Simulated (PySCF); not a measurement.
# C₅H₇F: spin-spin couplings at several levels of theory, part 3 of 4

PySCF 2.14.0. Atoms count from 0.

## Step 8: Indirect couplings: CAM-B3LYP/pcJ-1

Job settings and geometry (Å):

```
{"job": {"kind": "j", "xc": "CAM-B3LYP", "basis": "pcJ-1"}, "charge": 0, "multiplicity": 1}
F      3.003416     1.026755     0.366667
C      1.698030     0.754289     0.335089
C      1.220591    -0.344260    -0.244721
C     -0.208848    -0.728686    -0.339977
C     -1.284111     0.284392    -0.654235
C     -1.217734    -0.326756     0.705962
H      1.101254     1.526655     0.831286
H      1.953892    -1.018809    -0.696881
H     -0.358995    -1.718545    -0.778974
H     -0.957329     1.321377    -0.773903
H     -2.095503    -0.012381    -1.324443
H     -1.980445    -1.057119     0.988960
H     -0.856332     0.285387     1.537182
```

Level: CAM-B3LYP/pcJ-1 indirect spin-spin coupling, non-relativistic, gas phase.

Log:

```text
coarse grid: 10856 points
cycle   1  E = -294.2957410499  dE =  9.293e-01  |g| = 4.927e-01  |ddm| = 2.881e+00
cycle   2  E = -294.2954465854  dE =  2.945e-04  |g| = 5.497e-01  |ddm| = 6.037e-01
cycle   3  E = -294.3412748217  dE = -4.583e-02  |g| = 4.803e-02  |ddm| = 3.091e-01
cycle   4  E = -294.3416410278  dE = -3.662e-04  |g| = 1.951e-02  |ddm| = 4.058e-02
cycle   5  E = -294.3417218554  dE = -8.083e-05  |g| = 5.701e-03  |ddm| = 1.815e-02
cycle   6  E = -294.3417287440  dE = -6.889e-06  |g| = 1.482e-03  |ddm| = 5.104e-03
final grid: 105248 points
cycle   7  E = -294.3948614936  dE = -1.217e-04  |g| = 5.456e-03  |ddm| = 1.301e-02
cycle   8  E = -294.3948596652  dE =  1.828e-06  |g| = 6.289e-03  |ddm| = 7.767e-03
cycle   9  E = -294.3948667857  dE = -7.120e-06  |g| = 6.043e-04  |ddm| = 4.254e-03
cycle  10  E = -294.3948668253  dE = -3.964e-08  |g| = 3.364e-04  |ddm| = 5.860e-04
cycle  11  E = -294.3948668497  dE = -2.440e-08  |g| = 3.421e-05  |ddm| = 2.590e-04
cycle  12  E = -294.3948668500  dE = -2.652e-10  |g| = 1.717e-05  |ddm| = 5.015e-05
converged SCF energy = -294.3948668500

Indirect spin-spin couplings (Hz)
  i      j    bonds     total        FC       PSO       DSO        SD
  0 F    1 C    1   -318.359  -307.750    -6.928     0.659    -4.340
  0 F    2 C    2     18.146    25.068   -22.794    -0.265    16.137
  0 F    3 C    3      7.257    10.416    -2.865    -0.296     0.002
  0 F    4 C    4      2.705     3.270     0.716    -0.217    -1.064
  0 F    5 C    4      1.769     2.280     0.598    -0.219    -0.891
  0 F    6 H    2     89.190    86.321     6.897    -1.693    -2.335
  0 F    7 H    3     17.725    22.495    -3.829    -0.199    -0.742
  0 F    8 H    4      1.018     1.768     0.764    -1.253    -0.261
  0 F    9 H    5     -0.352    -0.235     0.334    -0.448    -0.002
  0 F   10 H    5      0.410     0.472     1.288    -1.076    -0.273
  0 F   11 H    5      0.298     0.326     1.243    -1.083    -0.188
  0 F   12 H    5     -0.583    -0.235     0.214    -0.489    -0.073
  1 C    2 C    1     95.084   104.303    -9.466     0.247         -
  1 C    3 C    2      4.349     4.412    -0.072     0.009         -
  1 C    4 C    3      3.236     3.191     0.028     0.017         -
  1 C    5 C    3      3.832     3.806     0.003     0.024         -
  1 C    6 H    1    195.413   194.709    -0.381     1.085         -
  1 C    7 H    2     -9.361    -7.567    -1.502    -0.292         -
  1 C    8 H    3      9.446     9.417     0.448    -0.418         -
  1 C    9 H    4     -0.436    -0.424    -0.324     0.313         -
  1 C   12 H    4     -0.282    -0.278    -0.350     0.346         -
  2 C    3 C    1     62.869    64.016    -1.405     0.258         -
  2 C    4 C    2     -3.048    -2.829    -0.210    -0.009         -
  2 C    5 C    2     -2.788    -2.605    -0.173    -0.010         -
  2 C    6 H    2     12.546    13.827    -0.852    -0.430         -
  2 C    7 H    1    158.796   157.461     0.420     0.915         -
  2 C    8 H    2     -0.967    -0.698    -0.147    -0.122         -
  2 C    9 H    3      5.599     5.699    -0.181     0.081         -
  2 C   10 H    3      2.695     2.750     0.309    -0.365         -
  2 C   11 H    3      2.665     2.724     0.310    -0.369         -
  2 C   12 H    3      5.314     5.467    -0.214     0.060         -
  3 C    4 C    1     14.465    15.112    -0.848     0.201         -
  3 C    5 C    1     14.894    15.569    -0.877     0.202         -
  3 C    6 H    3      3.457     3.390     0.060     0.006         -
  3 C    7 H    2      3.279     3.444    -0.015    -0.150         -
  3 C    8 H    1    165.424   163.798     0.611     1.014         -
  3 C    9 H    2     -2.732    -2.862     0.359    -0.228         -
  3 C   10 H    2     -1.511    -1.613     0.380    -0.278         -
  3 C   11 H    2     -1.506    -1.604     0.372    -0.273         -
  3 C   12 H    2     -2.727    -2.858     0.366    -0.235         -
  4 C    5 C    1     14.849    15.846    -1.168     0.171         -
  4 C    6 H    4     -1.464    -1.468    -0.142     0.146         -
  4 C    7 H    3      2.448     2.485     0.343    -0.380         -
  4 C    8 H    2     -1.958    -2.051     0.375    -0.281         -
  4 C    9 H    1    166.232   164.785     0.618     0.828         -
  4 C   10 H    1    166.660   165.221     0.663     0.776         -
  4 C   11 H    2     -2.757    -2.801     0.414    -0.369         -
  4 C   12 H    2     -1.457    -1.481     0.364    -0.339         -
  5 C    6 H    4     -0.938    -0.964    -0.174     0.200         -
  5 C    7 H    3      3.544     3.581     0.378    -0.415         -
  5 C    8 H    2     -1.893    -1.980     0.371    -0.283         -
  5 C    9 H    2     -1.473    -1.504     0.368    -0.337         -
  5 C   10 H    2     -2.671    -2.716     0.414    -0.369         -
  5 C   11 H    1    166.699   165.241     0.678     0.781         -
  5 C   12 H    1    165.345   163.853     0.654     0.837         -
  6 H    7 H    3     12.837    13.315     2.684    -3.162         -
  6 H    8 H    4     -0.605    -0.527     1.699    -1.777         -
  6 H    9 H    5      0.256     0.118    -1.756     1.893         -
  6 H   10 H    5     -0.176    -0.125     1.010    -1.061         -
  6 H   11 H    5     -0.201    -0.157     0.933    -0.977         -
  7 H    8 H    3      9.432     9.470    -0.223     0.185         -
  7 H    9 H    4     -0.269    -0.155     1.207    -1.321         -
  7 H   12 H    4     -0.388    -0.266     1.370    -1.492         -
  8 H    9 H    3      5.542     5.592     2.632    -2.682         -
  8 H   10 H    3      9.644     9.703     0.132    -0.191         -
  8 H   11 H    3      9.813     9.874     0.117    -0.177         -
  8 H   12 H    3      5.797     5.847     2.634    -2.683         -
  9 H   10 H    2     -5.476    -5.615     3.021    -2.882         -
  9 H   11 H    3      7.402     7.463     2.698    -2.759         -
  9 H   12 H    3     10.583    10.644     0.214    -0.275         -
 10 H   11 H    3     10.838    10.921     0.393    -0.476         -
 10 H   12 H    3      7.151     7.215     2.677    -2.740         -
 11 H   12 H    2     -5.828    -5.975     2.996    -2.849         -
```

Run time: 55 s. Hardware: 1 thread of Arm Neoverse V1, shared host; peak memory 1.1 GiB.

In short: J(F0,C1) -318.4 Hz, J(C1,H6) 195.4 Hz, J(C4,H10) 166.7 Hz (means over like pairs).

## Step 9: Spin-spin couplings: BHandHLYP/pcJ-1

Settings changed since step 8:

```diff
@@ -1,2 +1,2 @@
-{"job": {"kind": "j", "xc": "CAM-B3LYP", "basis": "pcJ-1"}, "charge": 0, "multiplicity": 1}
+{"job": {"kind": "j", "xc": "BHandHLYP", "basis": "pcJ-1"}, "charge": 0, "multiplicity": 1}
 F      3.003416     1.026755     0.366667
```

Level: BHandHLYP/pcJ-1 indirect spin-spin coupling, non-relativistic, gas phase.

Log:

```text
coarse grid: 10856 points
cycle   1  E = -294.2810479245  dE =  9.656e-01  |g| = 4.759e-01  |ddm| = 2.862e+00
cycle   2  E = -294.2936836364  dE = -1.264e-02  |g| = 4.602e-01  |ddm| = 5.517e-01
cycle   3  E = -294.3270617890  dE = -3.338e-02  |g| = 4.958e-02  |ddm| = 2.767e-01
cycle   4  E = -294.3275322274  dE = -4.704e-04  |g| = 1.701e-02  |ddm| = 4.505e-02
cycle   5  E = -294.3275938956  dE = -6.167e-05  |g| = 5.587e-03  |ddm| = 1.715e-02
cycle   6  E = -294.3276009433  dE = -7.048e-06  |g| = 1.719e-03  |ddm| = 5.254e-03
final grid: 105248 points
cycle   7  E = -294.3619772557  dE = -5.706e-05  |g| = 2.892e-03  |ddm| = 1.158e-02
cycle   8  E = -294.3619775049  dE = -2.492e-07  |g| = 2.742e-03  |ddm| = 4.116e-03
cycle   9  E = -294.3619790881  dE = -1.583e-06  |g| = 2.521e-04  |ddm| = 1.917e-03
cycle  10  E = -294.3619790971  dE = -8.982e-09  |g| = 1.676e-04  |ddm| = 3.266e-04
cycle  11  E = -294.3619791039  dE = -6.796e-09  |g| = 2.903e-05  |ddm| = 1.463e-04
cycle  12  E = -294.3619791041  dE = -1.754e-10  |g| = 1.128e-05  |ddm| = 3.251e-05
converged SCF energy = -294.3619791041

Indirect spin-spin couplings (Hz)
  i      j    bonds     total        FC       PSO       DSO        SD
  0 F    1 C    1   -303.464  -288.714    -6.671     0.659    -8.739
  0 F    2 C    2     37.740    40.331   -21.613    -0.265    19.287
  0 F    3 C    3      4.926     8.044    -2.719    -0.295    -0.104
  0 F    4 C    4      5.907     6.620     0.693    -0.217    -1.188
  0 F    5 C    4      4.183     4.817     0.578    -0.219    -0.994
  0 F    6 H    2    101.944    99.293     7.068    -1.699    -2.718
  0 F    7 H    3     11.360    15.652    -3.493    -0.202    -0.596
  0 F    8 H    4      1.915     2.689     0.801    -1.253    -0.323
  0 F    9 H    5     -0.790    -0.699     0.343    -0.448     0.014
  0 F   10 H    5      0.532     0.637     1.282    -1.076    -0.311
  0 F   11 H    5      0.462     0.518     1.238    -1.083    -0.211
  0 F   12 H    5     -0.893    -0.574     0.229    -0.488    -0.060
  1 C    2 C    1    110.832   120.042    -9.455     0.245         -
  1 C    3 C    2      1.228     1.302    -0.082     0.009         -
  1 C    4 C    3      5.474     5.431     0.027     0.017         -
  1 C    5 C    3      5.493     5.466     0.004     0.023         -
  1 C    6 H    1    214.724   214.009    -0.353     1.068         -
  1 C    7 H    2    -14.702   -12.898    -1.510    -0.294         -
  1 C    8 H    3     10.408    10.380     0.447    -0.419         -
  1 C    9 H    4     -0.792    -0.776    -0.328     0.312         -
  1 C   11 H    4      0.162     0.196     0.225    -0.260         -
  1 C   12 H    4     -0.583    -0.572    -0.356     0.346         -
  2 C    3 C    1     74.306    75.480    -1.431     0.257         -
  2 C    4 C    2     -5.344    -5.128    -0.208    -0.009         -
  2 C    5 C    2     -4.695    -4.514    -0.171    -0.010         -
  2 C    6 H    2      8.501     9.790    -0.856    -0.433         -
  2 C    7 H    1    175.152   173.891     0.359     0.902         -
  2 C    8 H    2     -2.516    -2.247    -0.145    -0.124         -
  2 C    9 H    3      6.107     6.208    -0.181     0.080         -
  2 C   10 H    3      2.806     2.861     0.311    -0.365         -
  2 C   11 H    3      2.773     2.831     0.311    -0.369         -
  2 C   12 H    3      5.779     5.934    -0.214     0.059         -
  3 C    4 C    1     20.657    21.371    -0.915     0.201         -
  3 C    5 C    1     20.964    21.705    -0.943     0.202         -
  3 C    6 H    3      4.610     4.545     0.059     0.006         -
  3 C    7 H    2      1.323     1.488    -0.014    -0.152         -
  3 C    8 H    1    179.566   177.964     0.596     1.006         -
  3 C    9 H    2     -4.078    -4.203     0.355    -0.230         -
  3 C   10 H    2     -2.763    -2.862     0.378    -0.279         -
  3 C   11 H    2     -2.783    -2.878     0.370    -0.275         -
  3 C   12 H    2     -4.048    -4.174     0.363    -0.237         -
  4 C    5 C    1     20.563    21.641    -1.248     0.171         -
  4 C    6 H    4     -2.465    -2.470    -0.141     0.146         -
  4 C    7 H    3      3.377     3.414     0.344    -0.381         -
  4 C    8 H    2     -3.392    -3.484     0.374    -0.283         -
  4 C    9 H    1    180.134   178.723     0.592     0.819         -
  4 C   10 H    1    180.604   179.199     0.638     0.767         -
  4 C   11 H    2     -4.116    -4.157     0.412    -0.370         -
  4 C   12 H    2     -2.770    -2.790     0.360    -0.341         -
  5 C    6 H    4     -1.717    -1.743    -0.173     0.200         -
  5 C    7 H    3      4.420     4.457     0.379    -0.415         -
  5 C    8 H    2     -3.292    -3.377     0.370    -0.285         -
  5 C    9 H    2     -2.788    -2.814     0.365    -0.339         -
  5 C   10 H    2     -4.005    -4.046     0.412    -0.371         -
  5 C   11 H    1    180.659   179.235     0.651     0.772         -
  5 C   12 H    1    179.152   177.697     0.626     0.828         -
  6 H    7 H    3     15.614    16.097     2.684    -3.167         -
  6 H    8 H    4     -0.858    -0.779     1.701    -1.780         -
  6 H    9 H    5      0.397     0.258    -1.756     1.894         -
  6 H   10 H    5     -0.206    -0.154     1.011    -1.063         -
  6 H   11 H    5     -0.248    -0.202     0.933    -0.979         -
  6 H   12 H    5      0.240     0.035    -2.218     2.423         -
  7 H    8 H    3      9.834     9.871    -0.213     0.176         -
  7 H    9 H    4     -0.412    -0.296     1.208    -1.324         -
  7 H   12 H    4     -0.532    -0.408     1.371    -1.495         -
  8 H    9 H    3      5.892     5.944     2.636    -2.687         -
  8 H   10 H    3     10.127    10.188     0.137    -0.198         -
  8 H   11 H    3     10.304    10.366     0.122    -0.185         -
  8 H   12 H    3      6.146     6.197     2.638    -2.689         -
  9 H   10 H    2     -7.333    -7.463     3.029    -2.898         -
  9 H   11 H    3      7.819     7.882     2.701    -2.764         -
  9 H   12 H    3     11.020    11.084     0.219    -0.283         -
 10 H   11 H    3     11.343    11.428     0.398    -0.483         -
 10 H   12 H    3      7.560     7.626     2.681    -2.746         -
 11 H   12 H    2     -7.709    -7.847     3.003    -2.866         -
```

It took 43 s on 1 thread of Arm Neoverse V1, shared host; peak memory 0.97 GiB.

This run: J(F0,C1) -303.5 Hz, J(C1,H6) 214.7 Hz, J(C4,H10) 180.6 Hz (means over like pairs).

## Step 10: Indirect couplings: B3LYP/pcJ-0

Settings changed since step 9:

```diff
@@ -1,2 +1,2 @@
-{"job": {"kind": "j", "xc": "BHandHLYP", "basis": "pcJ-1"}, "charge": 0, "multiplicity": 1}
+{"job": {"kind": "j", "xc": "B3LYP", "basis": "pcJ-0"}, "charge": 0, "multiplicity": 1}
 F      3.003416     1.026755     0.366667
```

With the program's defaults for keys left out, this is: B3LYP/pcJ-0 indirect spin-spin coupling, non-relativistic, gas phase.

Log:

```text
coarse grid: 10856 points
cycle   1  E = -293.9852474252  dE =  4.767e-01  |g| = 5.342e-01  |ddm| = 3.500e+00
cycle   2  E = -293.9479182505  dE =  3.733e-02  |g| = 6.963e-01  |ddm| = 1.043e+00
cycle   3  E = -294.0420670361  dE = -9.415e-02  |g| = 8.631e-02  |ddm| = 5.952e-01
cycle   4  E = -294.0433573434  dE = -1.290e-03  |g| = 5.383e-02  |ddm| = 1.375e-01
cycle   5  E = -294.0440401693  dE = -6.828e-04  |g| = 1.379e-02  |ddm| = 5.846e-02
cycle   6  E = -294.0440841272  dE = -4.396e-05  |g| = 1.386e-03  |ddm| = 1.450e-02
cycle   7  E = -294.0440844144  dE = -2.872e-07  |g| = 7.890e-04  |ddm| = 2.051e-03
final grid: 105248 points
cycle   8  E = -293.9982848381  dE = -7.749e-05  |g| = 4.963e-03  |ddm| = 1.165e-02
cycle   9  E = -293.9982846206  dE =  2.175e-07  |g| = 3.650e-03  |ddm| = 7.334e-03
cycle  10  E = -293.9982877105  dE = -3.090e-06  |g| = 1.006e-03  |ddm| = 4.868e-03
cycle  11  E = -293.9982879374  dE = -2.268e-07  |g| = 2.956e-04  |ddm| = 1.158e-03
cycle  12  E = -293.9982879524  dE = -1.505e-08  |g| = 6.677e-05  |ddm| = 2.906e-04
cycle  13  E = -293.9982879536  dE = -1.144e-09  |g| = 1.118e-05  |ddm| = 7.336e-05
cycle  14  E = -293.9982879536  dE = -2.888e-11  |g| = 4.400e-06  |ddm| = 1.382e-05
converged SCF energy = -293.9982879536

Indirect spin-spin couplings (Hz)
  i      j    bonds     total        FC       PSO       DSO        SD
  0 F    1 C    1   -421.629  -398.769   -17.860     0.839    -5.839
  0 F    2 C    2     -2.620     7.205   -25.803    -0.212    16.190
  0 F    3 C    3     -3.636    -0.689    -2.662    -0.277    -0.009
  0 F    4 C    4      0.878     1.238     0.923    -0.204    -1.079
  0 F    5 C    4      0.472     0.747     0.831    -0.206    -0.901
  0 F    6 H    2     56.313    54.048     5.268    -1.388    -1.615
  0 F    7 H    3     11.440    18.235    -5.478    -0.094    -1.224
  0 F    8 H    4     -0.150     0.636     0.662    -1.193    -0.256
  0 F    9 H    5      0.710     0.014     1.112    -0.402    -0.014
  0 F   10 H    5      0.416     0.338     1.401    -1.030    -0.292
  0 F   11 H    5      0.387     0.237     1.383    -1.036    -0.198
  0 F   12 H    5      0.495    -0.029     1.065    -0.440    -0.101
  1 C    2 C    1     71.168    80.268    -9.364     0.263         -
  1 C    3 C    2      1.047     1.152    -0.115     0.011         -
  1 C    4 C    3      2.177     2.140     0.020     0.017         -
  1 C    5 C    3      2.500     2.481    -0.005     0.024         -
  1 C    6 H    1    176.120   175.048    -0.120     1.192         -
  1 C    7 H    2     -8.865    -7.098    -1.512    -0.255         -
  1 C    8 H    3      8.658     8.853     0.211    -0.406         -
  1 C    9 H    4     -0.283    -0.342    -0.249     0.308         -
  1 C   10 H    4     -0.154    -0.025     0.135    -0.265         -
  1 C   12 H    4     -0.160    -0.234    -0.267     0.341         -
  2 C    3 C    1     48.566    49.871    -1.569     0.264         -
  2 C    4 C    2     -3.168    -2.933    -0.228    -0.006         -
  2 C    5 C    2     -2.973    -2.772    -0.193    -0.008         -
  2 C    6 H    2      7.888     9.358    -1.079    -0.392         -
  2 C    7 H    1    144.022   142.457     0.547     1.018         -
  2 C    8 H    2     -1.975    -1.676    -0.198    -0.101         -
  2 C    9 H    3      4.818     4.899    -0.166     0.085         -
  2 C   10 H    3      2.722     2.883     0.194    -0.355         -
  2 C   11 H    3      2.753     2.919     0.193    -0.359         -
  2 C   12 H    3      4.664     4.810    -0.211     0.065         -
  3 C    4 C    1      6.158     6.686    -0.743     0.216         -
  3 C    5 C    1      6.563     7.120    -0.774     0.217         -
  3 C    6 H    3      3.059     3.075    -0.030     0.014         -
  3 C    7 H    2      2.806     3.043    -0.108    -0.129         -
  3 C    8 H    1    146.230   144.452     0.670     1.107         -
  3 C    9 H    2     -3.010    -3.036     0.227    -0.200         -
  3 C   10 H    2     -1.812    -1.782     0.220    -0.250         -
  3 C   11 H    2     -1.815    -1.782     0.212    -0.245         -
  3 C   12 H    2     -2.999    -3.022     0.230    -0.207         -
  4 C    5 C    1      6.660     7.577    -1.104     0.187         -
  4 C    6 H    4     -1.108    -1.138    -0.118     0.148         -
  4 C    7 H    3      2.016     2.177     0.206    -0.367         -
  4 C    8 H    2     -2.317    -2.274     0.208    -0.251         -
  4 C    9 H    1    146.818   145.274     0.620     0.924         -
  4 C   10 H    1    146.103   144.575     0.657     0.872         -
  4 C   11 H    2     -3.269    -3.131     0.201    -0.338         -
  4 C   12 H    2     -2.211    -2.073     0.171    -0.308         -
  5 C    6 H    4     -0.682    -0.750    -0.132     0.200         -
  5 C    7 H    3      3.039     3.210     0.230    -0.401         -
  5 C    8 H    2     -2.274    -2.223     0.202    -0.253         -
  5 C    9 H    2     -2.214    -2.084     0.176    -0.306         -
  5 C   10 H    2     -3.200    -3.063     0.202    -0.339         -
  5 C   11 H    1    146.204   144.656     0.671     0.876         -
  5 C   12 H    1    146.079   144.490     0.657     0.932         -
  6 H    7 H    3     12.075    13.642     1.482    -3.049         -
  6 H    8 H    4     -1.138    -0.453     1.040    -1.725         -
  6 H    9 H    5      0.796     0.068    -1.134     1.861         -
  6 H   10 H    5     -0.518    -0.139     0.652    -1.031         -
  6 H   11 H    5     -0.521    -0.174     0.601    -0.948         -
  6 H   12 H    5      0.872    -0.107    -1.390     2.368         -
  7 H    8 H    3      8.773     8.800    -0.285     0.258         -
  7 H    9 H    4     -0.644    -0.113     0.748    -1.279         -
  7 H   10 H    4     -0.556    -0.070     0.828    -1.314         -
  7 H   11 H    4     -0.498     0.012     0.895    -1.405         -
  7 H   12 H    4     -0.851    -0.258     0.854    -1.448         -
  8 H    9 H    3      4.706     5.632     1.662    -2.589         -
  8 H   10 H    3      8.576     8.770    -0.059    -0.135         -
  8 H   11 H    3      8.693     8.884    -0.071    -0.121         -
  8 H   12 H    3      4.916     5.846     1.660    -2.590         -
  9 H   10 H    2     -5.943    -5.019     1.733    -2.657         -
  9 H   11 H    3      6.448     7.430     1.684    -2.666         -
  9 H   12 H    3      9.407     9.646    -0.024    -0.215         -
 10 H   11 H    3      9.497     9.829     0.086    -0.418         -
 10 H   12 H    3      6.220     7.199     1.669    -2.648         -
 11 H   12 H    2     -6.273    -5.367     1.719    -2.625         -
```

It took 11 s on 1 thread of Arm Neoverse V1, shared host; peak memory 0.55 GiB.

In short: J(F0,C1) -421.6 Hz, J(C1,H6) 176.1 Hz, J(C4,H9) 146.4 Hz (means over like pairs).

[end of part 3 of 4]
